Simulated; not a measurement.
Harmonic frequencies (cm⁻¹) at PBE0-D4/def2-TZVP from the program: 148, 211, 234, 285, 437, 544, 670, 730, 836, 930, 936, 1005, 1060, 1116, 1128, 1166, 1188, 1208, 1265, 1353, 1409, 1465, 1470, 1478, 1493, 1816, 3038, 3055, 3068, 3092, 3101, 3118, 3135.

(1) Which molecule is it?
A. `FC1=CCCC1`
B. `CC1=C(F)CC1`
C. `C#CC(C)(C)F`
D. `FC1C=CCC1`

## Answers

(1) B.

Wall-clock times of runs on species here: PBE0-D4/def2-TZVP vibrational analysis (4 runs), 2 to 7.9 min each. They ran on 4 threads of various AMD EPYC, Arm Neoverse and Intel Xeon processors (where recorded). Some shared hosts; development build.
